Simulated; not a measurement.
Nudged elastic band run: BH₃N

Input file:

```yaml
crystal:
  periodic: [false, false, false]
  atoms:
    - { symbol: B, position_ang: [-0.309547, -0.370974, -0.091865] }
    - { symbol: "N", position_ang: [0.522008, 0.6629, -0.021302] }
    - { symbol: H, position_ang: [-0.362638, -1.138376, 0.842686] }
    - { symbol: H, position_ang: [-1.00154, -0.554222, -1.059247] }
    - { symbol: H, position_ang: [1.201517, 1.326872, 0.288227] }
magnetization:
  spin_polarized: true
  initial_magnetization: 1
basis:
  gaussian: { orbitals: def2-TZVP }
hamiltonian:
  xc: pbe0
  dispersion: d4
neb:
  order_check: false
  images: 9
  f_tol: 0.5
  max_iterations: 60
  final_atoms:
    - { symbol: B, position_ang: [-0.4118147, -0.78841056, 0.28720077] }
    - { symbol: "N", position_ang: [0.04810519, 0.31722566, -0.38575796] }
    - { symbol: H, position_ang: [-0.05352777, -1.13115582, 1.37480757] }
    - { symbol: H, position_ang: [-0.27592229, 0.57741654, -1.30284392] }
    - { symbol: H, position_ang: [0.74295957, 0.95112419, -0.01490746] }
  initial_path:
    images:
      - { positions_ang: [[-0.309547, -0.370974, -0.091865], [0.522008, 0.6629, -0.021302], [-0.362638, -1.138376, 0.842686], [-1.00154, -0.554222, -1.059247], [1.201517, 1.326872, 0.288227]] }
      - { positions_ang: [[-0.33995746, -0.39874846, -0.04314558], [0.51716327, 0.62532713, -0.11042391], [-0.33394514, -1.14373997, 0.88629291], [-0.91866847, -0.44180308, -1.0585966], [1.1252078, 1.28516438, 0.28437217]] }
      - { positions_ang: [[-0.37036792, -0.42652292, 0.00557385], [0.51231853, 0.58775425, -0.19954581], [-0.30525228, -1.14910394, 0.92989981], [-0.83579693, -0.32938415, -1.05794619], [1.04889859, 1.24345676, 0.28051735]] }
      - { positions_ang: [[-0.40077837, -0.45429738, 0.05429327], [0.5074738, 0.55018138, -0.28866772], [-0.27655941, -1.15446791, 0.97350672], [-0.7529254, -0.21696523, -1.05729579], [0.97258939, 1.20174914, 0.27666252]] }
      - { positions_ang: [[-0.43118883, -0.48207185, 0.10301269], [0.50262907, 0.5126085, -0.37778963], [-0.24786655, -1.15983188, 1.01711362], [-0.67005387, -0.10454631, -1.05664539], [0.89628019, 1.16004153, 0.2728077]] }
      - { positions_ang: [[-0.46159929, -0.50984631, 0.15173212], [0.49778433, 0.47503563, -0.46691153], [-0.21917369, -1.16519585, 1.06072053], [-0.58718234, 0.00787262, -1.05599499], [0.81997098, 1.11833391, 0.26895287]] }
      - { positions_ang: [[-0.45164237, -0.56555916, 0.17882585], [0.4078485, 0.44347363, -0.45068082], [-0.18604451, -1.15838784, 1.12353794], [-0.52493033, 0.1217814, -1.10536477], [0.8045687, 1.08489196, 0.21218081]] }
      - { positions_ang: [[-0.44168545, -0.62127201, 0.20591958], [0.31791268, 0.41191164, -0.43445011], [-0.15291532, -1.15157984, 1.18635535], [-0.46267832, 0.23569019, -1.15473456], [0.78916642, 1.05145002, 0.15540874]] }
      - { positions_ang: [[-0.43172854, -0.67698486, 0.23301331], [0.22797685, 0.38034965, -0.41821939], [-0.11978614, -1.14477183, 1.24917276], [-0.40042631, 0.34959897, -1.20410435], [0.77376413, 1.01800807, 0.09863667]] }
      - { positions_ang: [[-0.42177162, -0.73269771, 0.26010704], [0.13804102, 0.34878765, -0.40198868], [-0.08665695, -1.13796383, 1.31199017], [-0.3381743, 0.46350776, -1.25347413], [0.75836185, 0.98456613, 0.04186461]] }
      - { positions_ang: [[-0.4118147, -0.78841056, 0.28720077], [0.04810519, 0.31722566, -0.38575796], [-0.05352777, -1.13115582, 1.37480757], [-0.27592229, 0.57741654, -1.30284392], [0.74295957, 0.95112419, -0.01490746]] }
```

Run as:

```bash
$ dft run input.yaml --threads 2 --pin off --max-ram 3072MiB --backend cpu --events-out ev --progress --plain --runs-dir out
```

Output, in part (warnings, iteration lines, the closing report on the highest movable image, with atoms numbered from 0):

```
NEB end point (image 0): max|allowed force component| = 3.666e-3 eV/Å (the criterion of neb.relax_end_points is 1.000e-1)
NEB end point (image 10): max|allowed force component| = 1.168e-2 eV/Å (the criterion of neb.relax_end_points is 1.000e-1)
NEB iter   1: max|band force component| = 4.034e0 eV/Å  barrier→ = 2.6267 eV  barrier← = 3.0536 eV  Δτ_max = 0.1918 Å  (331 SCF iters)
NEB iter   2: max|band force component| = 2.671e0 eV/Å  barrier→ = 1.8105 eV  barrier← = 2.2374 eV  Δτ_max = 0.1945 Å  (322 SCF iters)
NEB iter   3: max|band force component| = 1.515e0 eV/Å  barrier→ = 1.4893 eV  barrier← = 1.9162 eV  Δτ_max = 0.0906 Å  (335 SCF iters)
NEB iter   4: max|band force component| = 1.162e0 eV/Å  barrier→ = 1.4252 eV  barrier← = 1.8521 eV  CI = image 5  Δτ_max = 0.0993 Å  (312 SCF iters)
NEB iter   5: max|band force component| = 8.540e-1 eV/Å  barrier→ = 1.5533 eV  barrier← = 1.9802 eV  CI = image 5  Δτ_max = 0.0525 Å  (306 SCF iters)
NEB iter   6: max|band force component| = 4.057e-1 eV/Å  barrier→ = 1.5505 eV  barrier← = 1.9774 eV  CI = image 5  Δτ_max = 0.0000 Å  (572 SCF iters)
Total energy: -2210.10184460 eV, -81.2197447281 hartree
Atom 0 at    -0.220192    -0.605695     0.131719 Å, force    -0.052933     0.002829    -0.048811 eV/Å
Atom 1 at     0.455524     0.453016    -0.322843 Å, force    -0.009477    -0.024915     0.085540 eV/Å
Atom 2 at    -0.429298    -1.319458     1.065052 Å, force     0.023176     0.005565    -0.015848 eV/Å
Atom 3 at    -0.613955     0.086705    -0.960598 Å, force     0.033726    -0.005115     0.033964 eV/Å
Atom 4 at     0.857722     1.311632     0.045169 Å, force     0.005508     0.021636    -0.054845 eV/Å
Dipole moment:     0.009071     0.210521     0.129161 e Å
```

The forces met the threshold. The threshold of 0.5 eV/Å is loose, so the images may lie well off the minimum-energy path. The order of the stationary point at the top wasn't checked.

Final band (atoms are numbered from 1 in the order of the input):

| image | path coordinate (Å) | energy (kcal/mol) | B1–H4 (Å) | N2–H4 (Å) |
| --- | --- | --- | --- | --- |
| 0 | 0.00 | 0.0 | 1.20 | 2.21 |
| 1 | 0.29 | 0.3 | 1.20 | 2.20 |
| 2 | 0.58 | 0.8 | 1.20 | 2.16 |
| 3 | 0.86 | 7.1 | 1.21 | 1.92 |
| 4 | 1.15 | 23.3 | 1.26 | 1.61 |
| 5 | 1.43 | 35.8 | 1.35 | 1.30 |
| 6 | 1.67 | 25.3 | 1.49 | 1.10 |
| 7 | 1.90 | 9.6 | 1.69 | 1.02 |
| 8 | 2.13 | -1.7 | 1.87 | 1.00 |
| 9 | 2.37 | -8.0 | 2.01 | 1.00 |
| 10 | 2.60 | -9.8 | 2.10 | 1.01 |

Run time: 41 s on 2 threads of AMD EPYC 7R13 Processor (Zen 3), on a shared host, peak memory 0.16 GiB.
